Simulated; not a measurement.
Input file:

```yaml
crystal:
  periodic: [false, false, false]
  atoms:
    - {symbol: Ge, position_ang: [0.000000, -0.051545, 1.252285]}
    - {symbol: As, position_ang: [0.000000, 0.049023, -1.213340]}
    - {symbol: H, position_ang: [0.000000, 1.545262, 1.304675]}
    - {symbol: H, position_ang: [0.000000, -1.474451, -1.364821]}
basis:
  gaussian: {orbitals: cc-pVDZ}
magnetization: {spin_polarized: true, initial_magnetization: 1}
correlation: {method: mp2, electrons: valence}
```

```sh
$ dft run in.yaml --threads 1 --pin off --events-out ev --progress --plain --max-ram 2393MiB
```

Log:

```
745 factors; integrals over basis functions are off by at most 1.3e-3 eV
mean field evaluation 1: about -117296.4227 eV, gradient 8.7e0 eV
mean field evaluation 2: about -117296.4243 eV, gradient 8.7e0 eV
mean field evaluation 4: about -117297.4202 eV, gradient 1.9e0 eV
mean field evaluation 8: about -117297.5402 eV, gradient 2.5e-1 eV
mean field evaluation 16: about -117297.7292 eV, gradient 9.3e-3 eV
mean field evaluation 32: about -117297.7292 eV, gradient 2.9e-5 eV
mean field evaluation 64: about -117298.2432 eV, gradient 4.8e-5 eV
mean field evaluation 96: about -117297.7293 eV, gradient 7.8e-3 eV
mean field evaluation 128: about -117297.6804 eV, gradient 1.3e0 eV
mean field -117298.26870466 eV, -4310.6318672740 hartree, gradient 6.7e-6 eV, S^2 0.966762; 14 other end points of the search recorded, 0 dependent functions left out
18 core orbitals not correlated: weight in the atoms' cores, before any rotation towards them, 1.000 or more for the frozen orbitals, at most 0.000 for the correlated occupied ones
reference -117298.26870466 eV, -4310.6318672740 hartree; 16, 15 occupied and 30, 31 virtual orbitals, 745 factors
second order -5.32562419 eV of doubles, -0.00000000 eV of singles
Total energy: -117303.59432885 eV, -4310.8275803532 hartree
```

Ran on 1 thread of Arm Neoverse V1, shared host: 20 s wall, 0.22 GiB peak host memory.
